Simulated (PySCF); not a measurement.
Lewis adducts of Zr(F)4. Isolated molecules, 0 K electronic values unless said otherwise. One relaxed conformer stands for each flexible species; it need not be the lowest. Strings in code marks are SMILES. In the def2 sets, heavy atoms carry core potentials. All members: neutral, multiplicity 1. Level: B3LYP-D3(BJ)/def2-TZVP // BP86-D3(BJ)/def2-SVP (PySCF), beside PBE-D3(BJ)/def2-TZVP // BP86-D3(BJ)/def2-SVP (PySCF) at the same geometries. B3LYP has the VWN-RPA correlation part, as in Gaussian.  Orbital energies are measured against the vacuum level.

| species | HOMO, PBE (eV) | HOMO, B3LYP-D3(BJ) (eV) |
|---|---|---|
| [Zr(F)4(H2O)] | -9.07 | -10.77 |
| [Zr(F)4(CH3CN)] | -8.78 | -10.43 |
| `CC#N` | -8.01 | -9.12 |
| `CO` | -6.19 | withheld |
| `N` | -6.15 | -7.52 |
| `c1ccncc1` | -5.89 | -7.21 |
| `CN(C)C` | -4.79 | -5.94 |

Question: Fit y = a + b·x, y being the HOMO at the first level, to the 6 complete rows by least squares, with x = the PBE value in eV. Give a, b and the rms residual, and predict the withheld value.

Answer: Means of the 6 rows: x̄ = -7.115, ȳ = -8.4983 eV. Σ(x − x̄)² = 15.233 and Σ(x − x̄)(y − ȳ) = 16.684, so b = 1.095 and a = ȳ − b·x̄ = -0.707 eV. The rms residual is 0.167 eV. At x = -6.19 the line gives -7.49 eV. The run for `CO` gave -7.67 eV, so the line is off by 0.18 eV, within twice the rms residual.

Codes: PySCF.
